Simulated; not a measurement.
Program: an electronic-structure code.

input.yaml

```yaml
crystal:
  periodic: [false, false, false]
  atoms:
    - { symbol: Si, position_ang: [-1.0566, 0.3313, 0.404] }
    - { symbol: H, position_ang: [-0.1294, -1.2941, 0.5543] }
    - { symbol: H, position_ang: [-1.7812, -0.4227, -0.6231] }
    - { symbol: H, position_ang: [-1.639, 1.6855, 0.1772] }
    - { symbol: H, position_ang: [-0.7836, 0.3921, 1.8344] }
    - { symbol: H, position_ang: [1.4901, -0.0764, -0.4474] }
    - { symbol: O, position_ang: [0.7111, 0.9278, -0.4797] }
    - { symbol: H, position_ang: [0.7857, -1.4661, 0.2495] }
    - { symbol: F, position_ang: [1.8499, -1.2103, -0.2711] }
    - { symbol: H, position_ang: [0.5531, 1.1329, -1.3982] }
magnetization:
  spin_polarized: true
  initial_magnetization: 1
basis:
  gaussian: { orbitals: "6-31G" }
hamiltonian:
  xc: pbe0
  dispersion: d4
md:
  timestep: 0.5
  n_steps: 25
  ensemble: nve
  temperature: 1000.0
  initial_velocities: maxwell_boltzmann
  seed: 178651
```

Launched with:

```bash
$ dft run input.yaml --threads 1 --pin off --max-ram 2048MiB --backend cpu --events-out ev --progress --plain --runs-dir out
```

Question: What does the program answer?

Answer: The program refused the input.

```
Error: a molecule whose nuclei and cores have a total charge of 38 cannot have a net charge of 0 together with 1 unpaired electrons
```

Cost: the PBE0-D4/6-31G dynamics run behind this (10 atoms in its input) lasted 0.03 s of wall time on one thread of Arm Neoverse V1. The host was shared, so the time is rough. The program was a development build.
